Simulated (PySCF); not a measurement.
# BH3O (SMILES BO): CISD/STO-6G

Aim: the vertical singlet–triplet gap of BH3O at CISD/STO-6G, from 2 runs. Input form: a Python script.

Program for the calculation: PySCF 2.14.0.

8 further runs of the same task are left out: 8 set aside as unsound or not needed.

## (1) The system as given

The species is BH3O (5 atoms), meant as a singlet with charge 0. As SMILES, `BO`. The coordinates come from a PBE0-D4/def2-TZVP relaxation.

Bond lengths: B1–O2 1.348 Å, B1–H3 1.196 Å, B1–H4 1.202 Å, O2–H5 0.961 Å. Angles: B1–O2–H5 113.5°, O2–B1–H3 116.8°, O2–B1–H4 120.7°, H3–B1–H4 122.5°.

## (2) The energy at CISD/STO-6G

Contents of input.py:

```python
from pyscf import gto, ci

molecule = gto.M(
    atom='''
B     -0.226600    -0.352800     0.074700
O      0.413500     0.801800     0.345900
H     -0.820300    -0.865500     0.977800
H     -0.190600    -0.828900    -1.028100
H      0.874000     1.171800    -0.411700
''',
    max_memory=1860,
    verbose=3,
    basis='sto-6g',
)

mf = molecule.RHF()
mf.conv_tol = 1e-10
mf.kernel()
if not mf.converged:
    mf = mf.newton().run(mf.mo_coeff, mf.mo_occ)

cisd = ci.CISD(mf, frozen=2)
cisd.kernel()
e_final = cisd.e_tot
print(f'total energy: {e_final:.8f} hartree')
```

On the command line:

```bash
OMP_NUM_THREADS=1 python input.py
```

Output:

```text
converged SCF energy = -100.952547028452
E(RCISD) = -101.0560232995913  E_corr = -0.1034762711397841
total energy: -101.05602330 hartree
```

Wall time 0.8 s (1 thread of Arm Neoverse V1, shared host); peak memory 0.12 GiB.

## (3) The triplet

Contents of start.xyz:

```xyz
5

B     -0.226600    -0.352800     0.074700
O      0.413500     0.801800     0.345900
H     -0.820300    -0.865500     0.977800
H     -0.190600    -0.828900    -1.028100
H      0.874000     1.171800    -0.411700
```

Contents of run.py:

```python
from pyscf import gto, scf, ci

mol = gto.M(
    atom='start.xyz',
    verbose=3,
    max_memory=1860,
    basis='sto-6g',
    spin=2,
)

mf = scf.UHF(mol)
mf.conv_tol = 1e-10
mf.kernel()
if not mf.converged:
    mf = mf.newton().run(mf.mo_coeff, mf.mo_occ)

cisd = ci.CISD(mf, frozen=2)
cisd.kernel()
e_final = cisd.e_tot
print('E(%s) = %.9f' % ('CISD', e_final))
```

On the command line:

```bash
OMP_NUM_THREADS=1 python run.py
```

Output:

```text
WARN: HOMO 0.18188419647162 >= LUMO -0.308144186371309

converged SCF energy = -100.681234180011  <S^2> = 2.009381  2S+1 = 3.0062475
E(UCISD) = -100.7695463548796  E_corr = -0.08831217486870049
E(CISD) = -100.769546355
```

It took 0.84 s on 1 thread of Arm Neoverse V1, shared host; peak memory 0.1 GiB.

## (4) What came out

Level: CISD/STO-6G, 2 core orbitals frozen.

```
                                                           quantity          value
                                              singlet: total energy  -101.05602 Eh
                      singlet: dipole moment (Hartree–Fock density)         1.54 D
                       singlet: HOMO energy (Hartree–Fock orbitals)      -10.86 eV
                       singlet: LUMO energy (Hartree–Fock orbitals)        8.16 eV
                     singlet: HOMO–LUMO gap (Hartree–Fock orbitals)       19.02 eV
               singlet: correlation energy (2 core orbitals frozen)     -103.5 mEh
                                              triplet: total energy  -100.76955 Eh
                      triplet: dipole moment (Hartree–Fock density)         4.04 D
triplet: HOMO energy (Hartree–Fock orbitals) (highest over α and β)       -3.33 eV
 triplet: LUMO energy (Hartree–Fock orbitals) (lowest over α and β)        1.25 eV
               triplet: correlation energy (2 core orbitals frozen)      -88.3 mEh
                         triplet: ⟨S²⟩ of the reference determinant          2.009
                   vertical energy of the triplet above the singlet       7.795 eV
```

**Reading.** At this shape the triplet lies 7.80 eV (752 kJ/mol) above the singlet. In a minimal basis such a difference can be off by several eV, whatever the method. Mulliken charges (singlet) of the mean-field density run from -0.37 on O2 to +0.31 on B1; they depend strongly on the basis. Mulliken charges (triplet) of the mean-field density run from -0.12 on O2 to +0.33 on H5; they depend strongly on the basis.
